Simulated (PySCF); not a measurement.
Structure problem from calculated spectra and properties.

Elements present: C, Cl and H. Monoisotopic mass: 90.0236 u.

| Quantity | Value |
| --- | --- |
| 13C NMR | chemical shifts (computed TMS as zero) by class: 143.2 (1 C), 123.8 (1 C), 25.4 (1 C), 20.3 (1 C) ppm [GIAO PBE0/pcSseg-1] |
| 1H NMR | chemical shifts (computed TMS as zero) by class: 5.91 (1 H), 1.94 (3 H), 1.83 (3 H) ppm [GIAO PBE0/pcSseg-1] |
| Rotational structure | rotational constants A, B, C: 8.572, 2.277, 1.840 GHz [GFN2-xTB] |
| NMR, other nuclei | isotropic shieldings of nuclei other than C and H, by class: 772 (1 Cl) ppm [GIAO PBE0/pcSseg-1] |
| Dipole | 2.07 D [PBE0/pcSseg-1] |

Electronic properties: PySCF, gas phase, density fitting. Levels stand in brackets. Isolated species at its GFN2-xTB geometry, gas phase. NMR values are class means; diastereotopic atoms form classes of their own.

Problem. Which formula fits the mass and the elements?

Solution. C4H7Cl (calculated 90.0236). No other formula that holds each of these elements comes within 0.0003 u with a fitting electron parity and a possible valence count.

Problem. What is the compound? Reason from the data.

Solution. Numbering: `[CH3:1][C:2]([CH3:3])=[CH:4][Cl:5]`. Its formula, C4H7Cl, gives 1 degree of unsaturation: 0 rings and 1 π bond in the structure found. 4 carbons fall into 4 classes; from least to most shielded: fully substituted alkene carbon [C2] (143.2 ppm), vinylic C–Cl carbon [C4] (123.8 ppm), allylic carbon [C1] (25.4 ppm), allylic carbon [C3] (20.3 ppm). Hydrogen classes from least to most shielded: 1 H on a vinylic C–Cl carbon, C4 (5.91 ppm), 3 H on an allylic carbon, C3 (1.94 ppm, a mean of values up to 1.4 ppm apart in this geometry), 3 H on an allylic carbon, C1 (1.83 ppm). The other shieldings belong to: 772 ppm, vinyl chlorine [Cl5]. The optimised geometry has point group Cs and is an asymmetric top. Structure: 1-chloro-2-methylpropene, `CC(C)=CCl`. Computed isomers that give other values at the same levels: `ClC1CCC1` (13C chemical shifts (computed TMS as zero) by class: 56.8 (1 C), 36.1 (2 C), 15.3 (1 C) ppm); `ClCC1CC1` (13C chemical shifts (computed TMS as zero) by class: 57.2 (1 C), 17.7 (1 C), 8.0 (2 C) ppm); `C/C=C(/C)Cl` (13C chemical shifts (computed TMS as zero) by class: 143.0 (1 C), 128.3 (1 C), 29.3 (1 C), 17.9 (1 C) ppm). The assignments are read from this structure; whether some other isomer fits the data as well wasn't checked.

Cost: 4 timed runs behind this (PBE0/pcSseg-1 NMR shielding; inputs of 12 atoms) took 8.3 to 21 s of wall time each, on one thread of Arm Neoverse N1 (where recorded). Some hosts were shared, so the times are rough.
